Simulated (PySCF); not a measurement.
# AlHCl2 (SMILES [H][Al]([Cl])[Cl]) at CCSDTQ/STO-6G

Aim: the energy change on altering one bond length of AlHCl2 at CCSDTQ/STO-6G, from 2 runs. The job is set up through a Python script.

The results are computed with PySCF 2.14.0.

11 further runs of the same task are left out: 11 set aside as unsound or not needed.

## Step 1: Starting point

AlHCl2 has 4 atoms, charge 0, and is taken as a singlet. SMILES: `[H][Al]([Cl])[Cl]`. Geometry: a GFN2-xTB relaxation, a rough one for these elements and not checked as a minimum.

Bond lengths: Al1–Cl2 2.022 Å, Al1–Cl3 2.023 Å, Al1–H4 1.522 Å. Angles: Cl2–Al1–Cl3 124.1°, Cl2–Al1–H4 118.0°, Cl3–Al1–H4 117.9°.

## Step 2: The energy at CCSDTQ/STO-6G

Contents of calc.py:

```python
from pyscf import gto, scf, cc

system = gto.M(
    atom='''
Al    -0.090234    -0.152425    -0.000794
Cl     3.726256    -0.345064     0.026985
Cl    -2.070535     3.117840    -0.029914
H     -1.565468    -2.620351     0.003742
''',
    charge=0,
    basis='sto-6g',
    max_memory=1860,
    verbose=4,
    unit='bohr',
)

mf = scf.RHF(system)
mf.conv_tol = 1e-10
mf.kernel()
if not mf.converged:
    mf = mf.newton().run(mf.mo_coeff, mf.mo_occ)

mycc = cc.CCSDTQ(mf, frozen=15)
mycc.kernel()
e_tot = mycc.e_tot
print('Final energy', e_tot)
```

Started as:

```
OMP_NUM_THREADS=1 python calc.py
```

Standard output:

```text
PySCF version 2.14.0

[INPUT] num. atoms = 4
[INPUT] num. electrons = 48
[INPUT] charge = 0
[INPUT] spin (= nelec alpha-beta = 2S) = 0
[INPUT] symmetry False subgroup None
[INPUT] Mole.unit = bohr
[INPUT] Symbol           X                Y                Z      unit          X                Y                Z       unit  Magmom
[INPUT]  1 Al    -0.047749776450  -0.080659836374  -0.000420166705 AA   -0.090234000000  -0.152425000000  -0.000794000000 Bohr   0.0
[INPUT]  2 Cl     1.971849757254  -0.182600005109   0.014279847037 AA    3.726256000000  -0.345064000000   0.026985000000 Bohr   0.0
[INPUT]  3 Cl    -1.095679936412   1.649889875295  -0.015829807087 AA   -2.070535000000   3.117840000000  -0.029914000000 Bohr   0.0
[INPUT]  4 H     -0.828409990025  -1.386630033811   0.001980181123 AA   -1.565468000000  -2.620351000000   0.003742000000 Bohr   0.0

nuclear repulsion = 168.858085716314
number of shells = 16
number of NR pGTOs = 168
number of NR cGTOs = 28
basis = sto-6g
ecp = {}

******** <class 'pyscf.scf.hf.RHF'> ********
method = RHF
initial guess = minao
damping factor = 0
level_shift factor = 0
DIIS = <class 'pyscf.scf.diis.CDIIS'>
diis_start_cycle = 1
diis_space = 8
diis_damp = 0
SCF conv_tol = 1e-10
SCF conv_tol_grad = None
SCF max_cycles = 50
direct_scf = True
direct_scf_tol = 1e-13
Set gradient conv threshold to 1e-05
Initial guess from minao.
init E= -1157.19586854503
  HOMO = -0.420487767692462  LUMO = 0.139435133996156  gap/eV = 15.23628
cycle= 1 E= -1157.67396071263  delta_E= -0.478  |g|= 0.285  |ddm|= 2.14
  HOMO = -0.372142983168165  LUMO = 0.211003860597804  gap/eV = 15.86823
cycle= 2 E= -1157.71584144496  delta_E= -0.0419  |g|= 0.0468  |ddm|= 0.679
  HOMO = -0.382428636206481  LUMO = 0.259567461684339  gap/eV = 17.46960
cycle= 3 E= -1157.7168088815  delta_E= -0.000967  |g|= 0.0108  |ddm|= 0.0862
  HOMO = -0.383178752596663  LUMO = 0.259824587887744  gap/eV = 17.49701
cycle= 4 E= -1157.71689961431  delta_E= -9.07e-05  |g|= 0.00139  |ddm|= 0.0335
  HOMO = -0.38314039242254  LUMO = 0.259535422690281  gap/eV = 17.48810
cycle= 5 E= -1157.71690132605  delta_E= -1.71e-06  |g|= 0.000212  |ddm|= 0.00483
  HOMO = -0.383137108691672  LUMO = 0.259562567567505  gap/eV = 17.48875
cycle= 6 E= -1157.71690137305  delta_E= -4.7e-08  |g|= 2.59e-05  |ddm|= 0.0008
  HOMO = -0.383135040302905  LUMO = 0.25956724842459  gap/eV = 17.48882
cycle= 7 E= -1157.7169013737  delta_E= -6.52e-10  |g|= 3.15e-06  |ddm|= 9.46e-05
  HOMO = -0.383134949157211  LUMO = 0.259566889798127  gap/eV = 17.48881
cycle= 8 E= -1157.71690137371  delta_E= -4.77e-12  |g|= 2.5e-07  |ddm|= 9.02e-06
  HOMO = -0.383134919713409  LUMO = 0.259566931987098  gap/eV = 17.48881
Extra cycle  E= -1157.71690137371  delta_E= -1.82e-12  |g|= 7.72e-08  |ddm|= 6.38e-07
converged SCF energy = -1157.71690137371

******** <class 'pyscf.cc.rccsdtq.RCCSDTQ'> ********
RCCSDTQ nocc = 9, nmo = 13
Allocating only the i<=j<=k<=l part of the T4 amplitude in memory
frozen orbitals 15
max_cycle = 50
conv_tol = 1e-07
conv_tol_normt = 1e-06
diis with the T4 amplitude
diis_space = 6
diis_start_cycle = 0
diis_start_energy_diff = 1e+09
einsum_backend: numpy
_make_eris_incore_RCCSDTQ
blksize  4
Approximate memory usage estimate
    T4 memory                 990 KB
    R4 memory                 990 KB
    Symmetrized T4 memory     165 KB
    ERIs memory               223 KB
    T1-ERIs memory            223 KB
    Intermediates memory      324 KB
Init t2, MP2 energy = -1157.748161739663  E_corr(MP2) -0.031260365955
Init E_corr(RCCSDTQ) = -0.0312603659554184
cycle =  1  E_corr(RCCSDTQ) = -0.037344586993  dE = -6.084221037109e-03  norm(d tamps) = 4.30398780e-02
cycle =  2  E_corr(RCCSDTQ) = -0.040819780605  dE = -3.475193612762e-03  norm(d tamps) = 1.69212835e-02
cycle =  3  E_corr(RCCSDTQ) = -0.041673484754  dE = -8.537041490837e-04  norm(d tamps) = 8.14800608e-03
cycle =  4  E_corr(RCCSDTQ) = -0.042502083849  dE = -8.285990950762e-04  norm(d tamps) = 3.92794061e-03
cycle =  5  E_corr(RCCSDTQ) = -0.042515525024  dE = -1.344117417906e-05  norm(d tamps) = 8.36207346e-04
cycle =  6  E_corr(RCCSDTQ) = -0.042514554683  dE =  9.703409333470e-07  norm(d tamps) = 4.28042940e-04
cycle =  7  E_corr(RCCSDTQ) = -0.042513830971  dE =  7.237114288822e-07  norm(d tamps) = 6.99097904e-05
cycle =  8  E_corr(RCCSDTQ) = -0.042513260100  dE =  5.708713459798e-07  norm(d tamps) = 3.07801931e-05
cycle =  9  E_corr(RCCSDTQ) = -0.042512853267  dE =  4.068333161883e-07  norm(d tamps) = 1.26786022e-05
cycle = 10  E_corr(RCCSDTQ) = -0.042512921346  dE = -6.807903122491e-08  norm(d tamps) = 3.79556447e-06
cycle = 11  E_corr(RCCSDTQ) = -0.042512909824  dE =  1.152212682209e-08  norm(d tamps) = 1.30469124e-06
cycle = 12  E_corr(RCCSDTQ) = -0.042512938165  dE = -2.834131795221e-08  norm(d tamps) = 5.45531649e-07
RCCSDTQ converged
E(RCCSDTQ) = -1157.759414311872   E_corr = -0.04251293816482621
E_corr(same-spin) = -0.00473791534512622
E_corr(oppo-spin) = -0.0377750228197
Final energy -1157.7594143118722
```

Run time: 11 s. Hardware: 1 thread of Arm Neoverse V2, shared host; peak memory 0.13 GiB.

## Step 3: The distorted shape at the same level

Contents of run.py:

```python
from pyscf import gto, cc

mol = gto.M(
    atom='''
Al       0.108376       0.180523      -0.000900
Cl       2.127976       0.078583       0.013800
Cl      -0.939554       1.911073      -0.016310
H       -0.828410      -1.386630       0.001980
''',
    verbose=4,
    spin=0,
    charge=0,
    max_memory=1860,
    basis='sto-6g',
)

calc0 = mol.RHF()
calc0.conv_tol = 1e-10
calc0.kernel()
if not calc0.converged:
    calc0 = calc0.newton().run(calc0.mo_coeff, calc0.mo_occ)

mycc = cc.CCSDTQ(calc0, frozen=15)
mycc.kernel()
energy = mycc.e_tot
print('Final energy', energy)
```

Started as:

```
OMP_NUM_THREADS=1 python run.py
```

Standard output:

```text
PySCF version 2.14.0

[INPUT] num. atoms = 4
[INPUT] num. electrons = 48
[INPUT] charge = 0
[INPUT] spin (= nelec alpha-beta = 2S) = 0
[INPUT] symmetry False subgroup None
[INPUT] Mole.unit = angstrom
[INPUT] Symbol           X                Y                Z      unit          X                Y                Z       unit  Magmom
[INPUT]  1 Al     0.108376000000   0.180523000000  -0.000900000000 AA    0.204800958476   0.341139029185  -0.001700753512 Bohr   0.0
[INPUT]  2 Cl     2.127976000000   0.078583000000   0.013800000000 AA    4.021291839647   0.148500348047   0.026078220519 Bohr   0.0
[INPUT]  3 Cl    -0.939554000000   1.911073000000  -0.016310000000 AA   -1.775499739240   3.611404574051  -0.030821433092 Bohr   0.0
[INPUT]  4 H     -0.828410000000  -1.386630000000   0.001980000000 AA   -1.565468018851  -2.620350936106   0.003741657727 Bohr   0.0

nuclear repulsion = 167.654880689276
number of shells = 16
number of NR pGTOs = 168
number of NR cGTOs = 28
basis = sto-6g
ecp = {}

******** <class 'pyscf.scf.hf.RHF'> ********
method = RHF
initial guess = minao
damping factor = 0
level_shift factor = 0
DIIS = <class 'pyscf.scf.diis.CDIIS'>
diis_start_cycle = 1
diis_space = 8
diis_damp = 0
SCF conv_tol = 1e-10
SCF conv_tol_grad = None
SCF max_cycles = 50
direct_scf = True
direct_scf_tol = 1e-13
Set gradient conv threshold to 1e-05
Initial guess from minao.
init E= -1157.09183699736
  HOMO = -0.363134640013394  LUMO = 0.0856050995499781  gap/eV = 12.21083
cycle= 1 E= -1157.6293047861  delta_E= -0.537  |g|= 0.291  |ddm|= 2.16
  HOMO = -0.360499124965092  LUMO = 0.205610262324836  gap/eV = 15.40462
cycle= 2 E= -1157.67218991999  delta_E= -0.0429  |g|= 0.051  |ddm|= 0.689
  HOMO = -0.356600549084017  LUMO = 0.258174112276605  gap/eV = 16.72887
cycle= 3 E= -1157.67335513461  delta_E= -0.00117  |g|= 0.0115  |ddm|= 0.0989
  HOMO = -0.355680395035018  LUMO = 0.258009375445361  gap/eV = 16.69935
cycle= 4 E= -1157.67346319071  delta_E= -0.000108  |g|= 0.00149  |ddm|= 0.0376
  HOMO = -0.355917707332625  LUMO = 0.25770621376652  gap/eV = 16.69756
cycle= 5 E= -1157.67346519117  delta_E= -2e-06  |g|= 0.000174  |ddm|= 0.00553
  HOMO = -0.355925815424677  LUMO = 0.257726548542749  gap/eV = 16.69833
cycle= 6 E= -1157.67346522131  delta_E= -3.01e-08  |g|= 2.93e-05  |ddm|= 0.000596
  HOMO = -0.355921818505433  LUMO = 0.257731861859261  gap/eV = 16.69837
cycle= 7 E= -1157.67346522221  delta_E= -9.02e-10  |g|= 3.64e-06  |ddm|= 0.00011
  HOMO = -0.355921521939655  LUMO = 0.257731443580667  gap/eV = 16.69835
cycle= 8 E= -1157.67346522222  delta_E= -8.41e-12  |g|= 3.09e-07  |ddm|= 1.17e-05
  HOMO = -0.355921548700348  LUMO = 0.257731548320245  gap/eV = 16.69835
Extra cycle  E= -1157.67346522222  delta_E= -6.82e-13  |g|= 8.12e-08  |ddm|= 7.05e-07
converged SCF energy = -1157.67346522222

******** <class 'pyscf.cc.rccsdtq.RCCSDTQ'> ********
RCCSDTQ nocc = 9, nmo = 13
Allocating only the i<=j<=k<=l part of the T4 amplitude in memory
frozen orbitals 15
max_cycle = 50
conv_tol = 1e-07
conv_tol_normt = 1e-06
diis with the T4 amplitude
diis_space = 6
diis_start_cycle = 0
diis_start_energy_diff = 1e+09
einsum_backend: numpy
_make_eris_incore_RCCSDTQ
blksize  4
Approximate memory usage estimate
    T4 memory                 990 KB
    R4 memory                 990 KB
    Symmetrized T4 memory     165 KB
    ERIs memory               223 KB
    T1-ERIs memory            223 KB
    Intermediates memory      324 KB
Init t2, MP2 energy = -1157.710902665851  E_corr(MP2) -0.037437443635
Init E_corr(RCCSDTQ) = -0.0374374436346247
cycle =  1  E_corr(RCCSDTQ) = -0.046036406729  dE = -8.598963094290e-03  norm(d tamps) = 5.46831433e-02
cycle =  2  E_corr(RCCSDTQ) = -0.050838187062  dE = -4.801780333546e-03  norm(d tamps) = 2.31072129e-02
cycle =  3  E_corr(RCCSDTQ) = -0.052531622536  dE = -1.693435473479e-03  norm(d tamps) = 1.11063376e-02
cycle =  4  E_corr(RCCSDTQ) = -0.053616937870  dE = -1.085315333829e-03  norm(d tamps) = 5.60292393e-03
cycle =  5  E_corr(RCCSDTQ) = -0.053622617699  dE = -5.679829028341e-06  norm(d tamps) = 1.17148640e-03
cycle =  6  E_corr(RCCSDTQ) = -0.053620748058  dE =  1.869640372368e-06  norm(d tamps) = 6.26086897e-04
cycle =  7  E_corr(RCCSDTQ) = -0.053621816228  dE = -1.068169657524e-06  norm(d tamps) = 1.13860938e-04
cycle =  8  E_corr(RCCSDTQ) = -0.053621591356  dE =  2.248717527881e-07  norm(d tamps) = 5.62848784e-05
cycle =  9  E_corr(RCCSDTQ) = -0.053621215372  dE =  3.759841692638e-07  norm(d tamps) = 2.46673261e-05
cycle = 10  E_corr(RCCSDTQ) = -0.053621211386  dE =  3.986045313265e-09  norm(d tamps) = 7.04962964e-06
cycle = 11  E_corr(RCCSDTQ) = -0.053621066159  dE =  1.452274136712e-07  norm(d tamps) = 2.99410558e-06
cycle = 12  E_corr(RCCSDTQ) = -0.053621073993  dE = -7.834591329858e-09  norm(d tamps) = 1.29998160e-06
cycle = 13  E_corr(RCCSDTQ) = -0.053621074335  dE = -3.415409691176e-10  norm(d tamps) = 6.23569229e-07
RCCSDTQ converged
E(RCCSDTQ) = -1157.727086296552   E_corr = -0.05362107433483374
E_corr(same-spin) = -0.00505518240125236
E_corr(oppo-spin) = -0.0485658919335814
Final energy -1157.7270862965515
```

Run time: 11 s. Hardware: 1 thread of Arm Neoverse V2, shared host; peak memory 0.14 GiB.

## Step 4: Summary of results

At CCSDTQ/STO-6G, 15 core orbitals frozen:

| quantity | value |
| --- | --- |
| first shape: total energy | -1157.75941 Eh |
| first shape: dipole moment (Hartree–Fock density) | 2.04 D |
| first shape: HOMO energy (Hartree–Fock orbitals) | -10.43 eV |
| first shape: LUMO energy (Hartree–Fock orbitals) | 7.06 eV |
| first shape: HOMO–LUMO gap (Hartree–Fock orbitals) | 17.49 eV |
| first shape: correlation energy (15 core orbitals frozen) | -42.5 mEh |
| first shape: T1 diagnostic | 0.007 |
| distorted shape: total energy | -1157.72709 Eh |
| distorted shape: dipole moment (Hartree–Fock density) | 1.75 D |
| distorted shape: HOMO energy (Hartree–Fock orbitals) | -9.69 eV |
| distorted shape: LUMO energy (Hartree–Fock orbitals) | 7.01 eV |
| distorted shape: HOMO–LUMO gap (Hartree–Fock orbitals) | 16.70 eV |
| distorted shape: correlation energy (15 core orbitals frozen) | -53.6 mEh |
| distorted shape: T1 diagnostic | 0.008 |
| energy change with the Al1–H4 bond stretched from 1.522 to 1.826 Å | 0.880 eV |

In words: With the Al1–H4 bond stretched from 1.522 to 1.826 Å the energy rises by 0.88 eV (20.3 kcal/mol). The first shape isn't relaxed at this level, so the change isn't measured from a minimum. The minimal basis adds a large error of its own. Mulliken charges (distorted shape) of the mean-field density run from -0.46 on Cl3 to +1.14 on Al1.
